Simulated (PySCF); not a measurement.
C2H2Cl, charge -1, singlet, at the geometry of the source list; CASSCF(8,7)/cc-pVDZ (PySCF).

Here is a job for PySCF.
```python
from pyscf import gto, scf, mcscf
import numpy

mol = gto.Mole()
mol.atom = '''
    C    -0.30653300   -0.14551000    0.00000000
    C     0.99669000    0.12698100    0.00000000
    Cl   -0.93808800   -1.75650600    0.00000000
    H    -1.07763100    0.61543700    0.00000000
    H     1.32556300    1.15959900    0.00000000
'''
mol.basis = 'cc-pvdz'
mol.charge = -1
mol.verbose = 4
mol.build()

mf = scf.RHF(mol)
mf.kernel()
mc = mcscf.CASSCF(mf, 7, 8)
mc.fix_spin_(ss=0.0)
mc.kernel()
occ = numpy.linalg.eigvalsh(mc.fcisolver.make_rdm1(mc.ci, mc.ncas, mc.nelecas))[::-1]
ss = mc.fcisolver.spin_square(mc.ci, mc.ncas, mc.nelecas)[0]
print('natural occupations', occ.round(4), ' <S^2>', round(ss, 4))
```

What the program printed (banner, timings and long lists left out):

```
PySCF version 2.14.0

[INPUT] verbose = 4
[INPUT] num. atoms = 5
[INPUT] num. electrons = 32
[INPUT] charge = -1
[INPUT] spin (= nelec alpha-beta = 2S) = 0
[INPUT] symmetry False subgroup None
[INPUT] Mole.unit = angstrom
[INPUT] Symbol           X                Y                Z      unit          X                Y                Z       unit  Magmom
[...]
nuclear repulsion = 80.7994320349049
number of shells = 21
number of NR pGTOs = 107
number of NR cGTOs = 56
basis = cc-pvdz
ecp = {}

******** <class 'pyscf.scf.hf.RHF'> ********
method = RHF
initial guess = minao
damping factor = 0
level_shift factor = 0
DIIS = <class 'pyscf.scf.diis.CDIIS'>
diis_start_cycle = 1
diis_space = 8
diis_damp = 0
SCF conv_tol = 1e-09
SCF conv_tol_grad = None
SCF max_cycles = 50
direct_scf = True
direct_scf_tol = 1e-13
Set gradient conv threshold to 3.16228e-05
Initial guess from minao.
init E= -536.628525882917
[...]
cycle= 1 E= -536.237229577473  delta_E= 0.391  |g|= 0.41  |ddm|= 2.17
[...]
cycle= 2 E= -536.279373128228  delta_E= -0.0421  |g|= 0.244  |ddm|= 0.691
[...]
cycle= 3 E= -536.294354200274  delta_E= -0.015  |g|= 0.0449  |ddm|= 0.273
[...]
cycle= 4 E= -536.295859573236  delta_E= -0.00151  |g|= 0.0212  |ddm|= 0.116
[...]
cycle= 5 E= -536.296119774742  delta_E= -0.00026  |g|= 0.00781  |ddm|= 0.0492
[...]
cycle= 6 E= -536.296180164618  delta_E= -6.04e-05  |g|= 0.00269  |ddm|= 0.0306
[...]
cycle= 7 E= -536.296185930843  delta_E= -5.77e-06  |g|= 0.00068  |ddm|= 0.00889
[...]
cycle= 8 E= -536.29618621218  delta_E= -2.81e-07  |g|= 0.00014  |ddm|= 0.00166
[...]
cycle= 9 E= -536.29618622889  delta_E= -1.67e-08  |g|= 3.54e-05  |ddm|= 0.000486
[...]
cycle= 10 E= -536.296186229899  delta_E= -1.01e-09  |g|= 9.19e-06  |ddm|= 0.000123
[...]
cycle= 11 E= -536.296186229972  delta_E= -7.33e-11  |g|= 2.13e-06  |ddm|= 3.29e-05
[...]
Extra cycle  E= -536.296186229974  delta_E= -2.27e-12  |g|= 1e-06  |ddm|= 7.6e-06
converged SCF energy = -536.296186229974

******** <class 'pyscf.mcscf.mc1step.CASSCF'> ********
CAS (4e+4e, 7o), ncore = 12, nvir = 37
max_cycle_macro = 50
max_cycle_micro = 4
conv_tol = 1e-07
conv_tol_grad = None
orbital rotation max_stepsize = 0.02
orbital rotation threshold for CI restart = 0.01
augmented hessian ah_max_cycle = 30
augmented hessian ah_conv_tol = 1e-12
augmented hessian ah_linear dependence = 1e-14
augmented hessian ah_level shift = 1e-08
augmented hessian ah_start_tol = 2.5
augmented hessian ah_start_cycle = 3
augmented hessian ah_grad_trust_region = 3
kf_trust_region = 3
kf_interval = 4
ci_response_space = 4
ci_grad_trust_region = 3
with_dep4 0
natorb = False
canonicalization = True
sorting_mo_energy = False
ao2mo_level = 2
internal_rotation = False
******** <class 'pyscf.fci.addons.SpinPenaltyFCISolver'> ********
max. cycles = 50
conv_tol = 1e-08
davidson only = True
linear dependence = 1e-12
level shift = 0.001
max iter space = 12
nroots = 1
pspace_size = 400
spin = None
CASCI E = -536.311383355163  S^2 = 0.0000000
Set conv_tol_grad to 0.000316228
macro iter   1 ( 21 JK    4 micro), CASSCF E = -536.329281464786  dE = -1.78981096e-02  S^2 = 0.0000000
               |grad[o]|=0.0326  |grad[c]|=0.0397  |ddm|=0.141  |maxRot[o]|=0.259
macro iter   2 ( 21 JK    4 micro), CASSCF E = -536.336343427235  dE = -7.06196245e-03  S^2 = 0.0000000
               |grad[o]|=0.0244  |grad[c]|=0.027  |ddm|=0.0194  |maxRot[o]|=0.189
macro iter   3 ( 21 JK    4 micro), CASSCF E = -536.338413206497  dE = -2.06977926e-03  S^2 = 0.0000000
               |grad[o]|=0.0118  |grad[c]|=0.0238  |ddm|=0.00562  |maxRot[o]|=0.287
macro iter   4 ( 21 JK    4 micro), CASSCF E = -536.349070055705  dE = -1.06568492e-02  S^2 = 0.0000000
               |grad[o]|=0.0121  |grad[c]|=0.0242  |ddm|=0.0181  |maxRot[o]|=0.242
macro iter   5 ( 21 JK    4 micro), CASSCF E = -536.354920798799  dE = -5.85074309e-03  S^2 = 0.0000000
               |grad[o]|=0.0233  |grad[c]|=0.0118  |ddm|=0.00972  |maxRot[o]|=0.159
macro iter   6 ( 12 JK    3 micro), CASSCF E = -536.356839208183  dE = -1.91840938e-03  S^2 = 0.0000000
               |grad[o]|=0.0132  |grad[c]|=0.0192  |ddm|=0.0205  |maxRot[o]|=0.138
macro iter   7 ( 21 JK    4 micro), CASSCF E = -536.359159698492  dE = -2.32049031e-03  S^2 = 0.0000000
               |grad[o]|=0.00985  |grad[c]|=0.0302  |ddm|=0.0221  |maxRot[o]|=0.159
macro iter   8 ( 21 JK    4 micro), CASSCF E = -536.362089766014  dE = -2.93006752e-03  S^2 = 0.0000000
               |grad[o]|=0.0184  |grad[c]|=0.00908  |ddm|=0.0087  |maxRot[o]|=0.159
macro iter   9 ( 21 JK    4 micro), CASSCF E = -536.364393541299  dE = -2.30377528e-03  S^2 = 0.0000000
               |grad[o]|=0.0165  |grad[c]|=0.0106  |ddm|=0.00888  |maxRot[o]|=0.159
macro iter  10 ( 20 JK    4 micro), CASSCF E = -536.364705842972  dE = -3.12301673e-04  S^2 = 0.0000000
               |grad[o]|=0.0121  |grad[c]|=0.0131  |ddm|=0.00841  |maxRot[o]|=0.0285
macro iter  11 ( 20 JK    4 micro), CASSCF E = -536.365176295603  dE = -4.70452631e-04  S^2 = 0.0000000
               |grad[o]|=0.00709  |grad[c]|=0.0114  |ddm|=0.00386  |maxRot[o]|=0.0915
macro iter  12 ( 17 JK    4 micro), CASSCF E = -536.365385620303  dE = -2.09324699e-04  S^2 = 0.0000000
               |grad[o]|=0.00516  |grad[c]|=0.0204  |ddm|=0.00164  |maxRot[o]|=0.104
macro iter  13 ( 17 JK    4 micro), CASSCF E = -536.365480226961  dE = -9.46066581e-05  S^2 = 0.0000000
               |grad[o]|=0.00388  |grad[c]|=0.0082  |ddm|=0.00325  |maxRot[o]|=0.152
macro iter  14 ( 21 JK    4 micro), CASSCF E = -536.365857099516  dE = -3.76872555e-04  S^2 = 0.0000000
               |grad[o]|=0.004  |grad[c]|=0.0261  |ddm|=0.0113  |maxRot[o]|=0.308
macro iter  15 ( 21 JK    4 micro), CASSCF E = -536.366557628375  dE = -7.00528860e-04  S^2 = 0.0000000
               |grad[o]|=0.0102  |grad[c]|=0.0203  |ddm|=0.00293  |maxRot[o]|=0.251
macro iter  16 ( 12 JK    3 micro), CASSCF E = -536.366986247014  dE = -4.28618639e-04  S^2 = 0.0000000
[...]
macro iter  22 ( 21 JK    4 micro), CASSCF E = -536.367682625460  dE = -2.29642965e-04  S^2 = 0.0000000
               |grad[o]|=0.00203  |grad[c]|=0.0029  |ddm|=0.000601  |maxRot[o]|=0.0919
macro iter  23 (  7 JK    2 micro), CASSCF E = -536.367795909600  dE = -1.13284140e-04  S^2 = 0.0000000
               |grad[o]|=0.00134  |grad[c]|=0.00415  |ddm|=0.00113  |maxRot[o]|=0.0699
macro iter  24 (  6 JK    2 micro), CASSCF E = -536.367847202964  dE = -5.12933634e-05  S^2 = 0.0000000
               |grad[o]|=0.00111  |grad[c]|=0.00308  |ddm|=0.00131  |maxRot[o]|=0.0498
macro iter  25 ( 14 JK    4 micro), CASSCF E = -536.367735519747  dE =  1.11683217e-04  S^2 = 0.0000000
               |grad[o]|=0.000952  |grad[c]|=0.0155  |ddm|=0.00231  |maxRot[o]|=0.109
macro iter  26 ( 21 JK    4 micro), CASSCF E = -536.367744223666  dE = -8.70391943e-06  S^2 = 0.0000000
               |grad[o]|=0.00139  |grad[c]|=0.00128  |ddm|=0.000364  |maxRot[o]|=0.0128
macro iter  27 ( 17 JK    4 micro), CASSCF E = -536.367795435768  dE = -5.12121011e-05  S^2 = 0.0000000
               |grad[o]|=0.000923  |grad[c]|=0.00263  |ddm|=0.000369  |maxRot[o]|=0.0383
macro iter  28 (  7 JK    2 micro), CASSCF E = -536.367841219297  dE = -4.57835296e-05  S^2 = 0.0000000
               |grad[o]|=0.000616  |grad[c]|=0.00261  |ddm|=0.000845  |maxRot[o]|=0.0518
macro iter  29 ( 15 JK    4 micro), CASSCF E = -536.367735642815  dE =  1.05576482e-04  S^2 = 0.0000000
               |grad[o]|=0.00061  |grad[c]|=0.0113  |ddm|=0.00214  |maxRot[o]|=0.0944
macro iter  30 ( 19 JK    4 micro), CASSCF E = -536.367776822287  dE = -4.11794722e-05  S^2 = 0.0000000
               |grad[o]|=0.00119  |grad[c]|=0.00103  |ddm|=0.000305  |maxRot[o]|=0.0265
macro iter  31 (  7 JK    2 micro), CASSCF E = -536.367816273151  dE = -3.94508645e-05  S^2 = 0.0000000
               |grad[o]|=0.000671  |grad[c]|=0.00121  |ddm|=0.000587  |maxRot[o]|=0.0355
macro iter  32 (  7 JK    2 micro), CASSCF E = -536.367850898289  dE = -3.46251381e-05  S^2 = 0.0000000
               |grad[o]|=0.00055  |grad[c]|=0.00244  |ddm|=0.000937  |maxRot[o]|=0.0499
macro iter  33 ( 15 JK    4 micro), CASSCF E = -536.367762487307  dE =  8.84109829e-05  S^2 = 0.0000000
               |grad[o]|=0.000647  |grad[c]|=0.0113  |ddm|=0.00187  |maxRot[o]|=0.0926
macro iter  34 ( 15 JK    4 micro), CASSCF E = -536.367802568609  dE = -4.00813025e-05  S^2 = 0.0000000
               |grad[o]|=0.00112  |grad[c]|=0.00116  |ddm|=0.000365  |maxRot[o]|=0.0305
macro iter  35 (  7 JK    2 micro), CASSCF E = -536.367834628131  dE = -3.20595220e-05  S^2 = 0.0000000
               |grad[o]|=0.000565  |grad[c]|=0.00124  |ddm|=0.00059  |maxRot[o]|=0.0352
macro iter  36 (  6 JK    2 micro), CASSCF E = -536.367854811463  dE = -2.01833317e-05  S^2 = 0.0000000
               |grad[o]|=0.000469  |grad[c]|=0.00136  |ddm|=0.00081  |maxRot[o]|=0.0355
macro iter  37 ( 15 JK    4 micro), CASSCF E = -536.367765710686  dE =  8.91007767e-05  S^2 = 0.0000000
               |grad[o]|=0.000542  |grad[c]|=0.0123  |ddm|=0.00216  |maxRot[o]|=0.0966
macro iter  38 ( 15 JK    4 micro), CASSCF E = -536.367808711386  dE = -4.30006999e-05  S^2 = 0.0000000
               |grad[o]|=0.00121  |grad[c]|=0.00149  |ddm|=0.000418  |maxRot[o]|=0.0312
macro iter  39 (  7 JK    2 micro), CASSCF E = -536.367838922133  dE = -3.02107470e-05  S^2 = 0.0000000
               |grad[o]|=0.000539  |grad[c]|=0.00125  |ddm|=0.000579  |maxRot[o]|=0.0352
macro iter  40 (  6 JK    2 micro), CASSCF E = -536.367856971439  dE = -1.80493056e-05  S^2 = 0.0000000
               |grad[o]|=0.000446  |grad[c]|=0.00132  |ddm|=0.000807  |maxRot[o]|=0.0354
macro iter  41 ( 15 JK    4 micro), CASSCF E = -536.367767985820  dE =  8.89856188e-05  S^2 = 0.0000000
               |grad[o]|=0.000517  |grad[c]|=0.0131  |ddm|=0.00225  |maxRot[o]|=  0.1
macro iter  42 ( 15 JK    4 micro), CASSCF E = -536.367810687106  dE = -4.27012864e-05  S^2 = 0.0000000
               |grad[o]|=0.00122  |grad[c]|=0.00145  |ddm|=0.000531  |maxRot[o]|=0.0318
macro iter  43 (  7 JK    2 micro), CASSCF E = -536.367840214254  dE = -2.95271482e-05  S^2 = 0.0000000
               |grad[o]|=0.00053  |grad[c]|=0.00125  |ddm|=0.00057  |maxRot[o]|=0.0352
macro iter  44 (  6 JK    2 micro), CASSCF E = -536.367857698315  dE = -1.74840609e-05  S^2 = 0.0000000
               |grad[o]|=0.000427  |grad[c]|=0.00133  |ddm|=0.000807  |maxRot[o]|=0.0354
macro iter  45 ( 12 JK    4 micro), CASSCF E = -536.367830025192  dE =  2.76731228e-05  S^2 = 0.0000000
               |grad[o]|=0.000504  |grad[c]|=0.00301  |ddm|=0.000451  |maxRot[o]|=0.048
macro iter  46 ( 21 JK    4 micro), CASSCF E = -536.367828545244  dE =  1.47994797e-06  S^2 = 0.0000000
               |grad[o]|=0.000623  |grad[c]|=0.000943  |ddm|=0.000146  |maxRot[o]|=0.00298
macro iter  47 ( 17 JK    3 micro), CASSCF E = -536.367837971520  dE = -9.42627605e-06  S^2 = 0.0000000
               |grad[o]|=0.000481  |grad[c]|=0.000256  |ddm|=0.00014  |maxRot[o]|=0.0106
macro iter  48 ( 21 JK    4 micro), CASSCF E = -536.367837300181  dE =  6.71339194e-07  S^2 = 0.0000000
               |grad[o]|=0.000381  |grad[c]|=0.00108  |ddm|=0.000276  |maxRot[o]|=0.00114
macro iter  49 ( 25 JK    4 micro), CASSCF E = -536.367848476247  dE = -1.11760654e-05  S^2 = 0.0000000
               |grad[o]|=0.000383  |grad[c]|=0.000357  |ddm|=0.000206  |maxRot[o]|=0.0165
macro iter  50 ( 21 JK    4 micro), CASSCF E = -536.367848285406  dE =  1.90840638e-07  S^2 = 0.0000000
               |grad[o]|=0.000292  |grad[c]|=0.00115  |ddm|=0.000447  |maxRot[o]|=0.000691
1-step CASSCF not converged,  50 macro (791 JK 174 micro) steps
CASSCF canonicalization
Density matrix diagonal elements [1.98911403 1.97879172 1.9478284  1.98379151 0.02158221 0.06193693
 0.01695521]
CASSCF energy = -536.367848285406
CASCI E = -536.367848285406  E(CI) = -14.2890010799110  S^2 = 0.0000000
natural occupations [1.9963 1.9845 1.9784 1.9418 0.0608 0.0214 0.0167]  <S^2> 0.0
```

The run did not converge; its last values are not results.
